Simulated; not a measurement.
System: C$_{7}$H$_{15}$ (charge 0, doublet). It need not be the lowest isomer of its formula. SMILES: [CH2]C(C)C(C)(C)C
Geometry from a B3LYP-D3(BJ)/def2-TZVP optimisation:
```
C
C 1 1.5324
H 2 1.0909 1 111.78
H 2 1.0914 3 108.15 1 -122.63
H 2 1.0923 3 107.48 4 -116.27
C 1 1.5336 2 109.47 3 58.75
H 6 1.0900 1 112.15 2 -55.21
H 6 1.0922 7 107.40 1 -121.14
H 6 1.0929 7 108.11 8 -116.00
C 1 1.5343 2 109.10 3 177.03
H 10 1.0903 1 111.58 2 57.16
H 10 1.0920 11 107.79 1 121.37
H 10 1.0930 11 108.08 12 116.24
C 1 1.5763 2 111.19 3 -62.84
H 14 1.0984 1 104.34 2 -179.78
C 14 1.4890 15 107.72 1 -120.36
H 16 1.0806 14 121.59 15 38.66
H 16 1.0820 17 117.58 14 -176.94
C 14 1.5334 15 107.69 16 -118.60
H 19 1.0892 14 112.25 15 -59.02
H 19 1.0909 20 107.69 7 -164.48
H 19 1.0917 20 108.12 21 -115.80
```
Charge 0, spin multiplicity 2.


Property: enthalpy of formation at 298 K (from the atomisation energy, B3LYP-D3(BJ)/def2-TZVP harmonic zero-point and thermal terms from the program, and the atoms' enthalpies of formation in the G2/97 table; no spin-orbit terms, and no core term in the frozen-core levels), in kcal/mol. Valence correlation only, unless marked. UHF or UKS for open shells. Spin-orbit coupling is left out. Non-relativistic. The coupled-cluster limit lacks core correlation, which all-electron functionals hold. CBS marks a two-point X^-3 extrapolation of the correlation energy; Hartree-Fock from the larger set. The bracket is a focal-point correction in the basis named.

| level | program | enthalpy of formation at 298 K (kcal/mol) |
|---|---|---|
| revPBE/def2-TZVPD | unnamed code | 48.4 |
| B3LYP-D3(BJ)/def2-TZVPD | unnamed code + dftd3 | 0.7 |
| B3LYP-D4/def2-TZVPD | unnamed code + dftd4 | 2.9 |
| PBE0-D3(BJ)/def2-TZVP | unnamed code + dftd3 | -12.7 |
| r2SCAN0-D4/def2-TZVPD | unnamed code + dftd4 | 12.0 |
| SCS-MP2/cc-pVDZ | unnamed code | 131.7 |

Q: Predict the RI-MP2/CBS(cc-pVTZ,cc-pVQZ)+[CCSD(T)-MP2]/cc-pVTZ result.

A: 2.8 kcal/mol, so SCS-MP2/cc-pVDZ differs from it by 128.9 kcal/mol.
